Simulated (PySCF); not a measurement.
# USVWN5/SBKJC (core potential) run of SiH3 (silyl radical)

What is the vertical doublet–quartet gap of SiH3 (silyl radical) at USVWN5/SBKJC (core potential)? The job is set up through a Python script.

The calculation is run with PySCF 2.14.0.

11 further runs of the same task are left out: 1 that didn't finish, 10 set aside as unsound or not needed.

**1. The structure to begin with**

The species is SiH3 (4 atoms), meant as a doublet with charge 0. As SMILES, `[SiH3]`. The coordinates come from a GFN2-xTB relaxation.

Bond lengths: Si1–H2 1.449 Å, Si1–H3 1.449 Å, Si1–H4 1.448 Å. Angles: H2–Si1–H3 115.4°, H2–Si1–H4 115.4°, H3–Si1–H4 115.3°.

**2. A single-point energy at USVWN5/SBKJC (core potential)**

input.py reads:

```python
from pyscf import gto, dft

mol = gto.Mole()
mol.atom = '''
Si       0.206560      -0.018900      -0.115090
H        0.587110       0.661780       1.105640
H       -0.194960      -1.401590       0.043390
H       -0.598710       0.758710      -1.033940
'''
mol.spin = 1
mol.charge = 0
mol.verbose = 3
mol.max_memory = 1860
mol.ecp = {'Si': 'sbkjc'}
mol.basis = 'sbkjc'
mol.build()

ks = dft.UKS(mol, xc='svwn')
ks.grids.level = 5
ks.conv_tol = 1e-10
ks.kernel()
if not ks.converged:
    ks = ks.newton().run(ks.mo_coeff, ks.mo_occ)

e_final = ks.e_tot
print('E = %.10f Eh' % e_final)
```

On the command line:

```console
OMP_NUM_THREADS=1 python input.py
```

What it wrote:

```text
converged SCF energy = -5.49938422156163  <S^2> = 0.75144664  2S+1 = 2.0014461
E = -5.4993842216 Eh
```

Run time: 1.9 s. Hardware: 1 thread of Intel Xeon Platinum 8259CL at 2.50GHz (Skylake/Cascade Lake), shared host; peak memory 0.13 GiB.

**3. The quartet**

input.py reads:

```python
from pyscf import gto, dft

molecule = gto.M(
    atom='''
Si     0.206560    -0.018900    -0.115090
H      0.587110     0.661780     1.105640
H     -0.194960    -1.401590     0.043390
H     -0.598710     0.758710    -1.033940
''',
    ecp={'Si': 'sbkjc'},
    spin=3,
    basis='sbkjc',
    verbose=3,
    max_memory=1860,
)

calc0 = dft.UKS(molecule, xc='svwn')
calc0.conv_tol = 1e-10
calc0.grids.level = 5
calc0.kernel()
if not calc0.converged:
    calc0 = calc0.newton().run(calc0.mo_coeff, calc0.mo_occ)

energy = calc0.e_tot
print('E(%s) = %.9f' % ('SVWN5', energy))
```

On the command line:

```console
OMP_NUM_THREADS=1 python input.py
```

What it wrote:

```text
WARN: HOMO 0.0777645703161961 >= LUMO -0.294670452017962

WARN: HOMO -0.0714577991546231 >= LUMO -0.387539760102742

WARN: HOMO -0.0166738716802827 >= LUMO -0.363281108334083

WARN: HOMO -0.00776622134650184 >= LUMO -0.345113069639044

WARN: HOMO -0.00937704835545905 >= LUMO -0.348578558430218

WARN: HOMO -0.00685858734689926 >= LUMO -0.34208331330003

WARN: HOMO -0.00958270844649056 >= LUMO -0.34078801161754

WARN: HOMO -0.011026317642696 >= LUMO -0.33688983897327

WARN: HOMO -0.0112334030810091 >= LUMO -0.336777254797945

WARN: HOMO -0.0112963800152182 >= LUMO -0.336886411551734

WARN: HOMO -0.0113107510629975 >= LUMO -0.336863027292644

WARN: HOMO -0.0113248616437022 >= LUMO -0.336889304176093

WARN: HOMO -0.0113282039048017 >= LUMO -0.336894067898124

WARN: HOMO -0.0113281171200535 >= LUMO -0.336893017810148

WARN: HOMO -0.0113285239729232 >= LUMO -0.336894453614254

WARN: HOMO -0.0113284155811683 >= LUMO -0.336894101209492

WARN: HOMO -0.0113284148768524 >= LUMO -0.336894153064975

converged SCF energy = -5.14581461363341  <S^2> = 3.7510823  2S+1 = 4.0005411
E(SVWN5) = -5.145814614
```

Wall time 2.8 s (1 thread of Intel Xeon Platinum 8259CL at 2.50GHz (Skylake/Cascade Lake), shared host); peak memory 0.13 GiB.

**4. What came out**

Level: USVWN5/SBKJC (core potential).

| quantity | value |
| --- | --- |
| doublet: total energy | -5.49938 Eh |
| doublet: dipole moment | 0.46 D |
| doublet: HOMO energy (highest over α and β) | -4.83 eV |
| doublet: LUMO energy (lowest over α and β) | -3.51 eV |
| doublet: ⟨S²⟩ | 0.751 |
| quartet: total energy | -5.14581 Eh |
| quartet: dipole moment | 0.95 D |
| quartet: HOMO energy (highest over α and β) | -0.31 eV |
| quartet: ⟨S²⟩ | 3.751 |
| vertical energy of the quartet above the doublet | 9.621 eV |

**Reading.** At this shape the quartet lies 9.62 eV (222 kcal/mol) above the doublet.
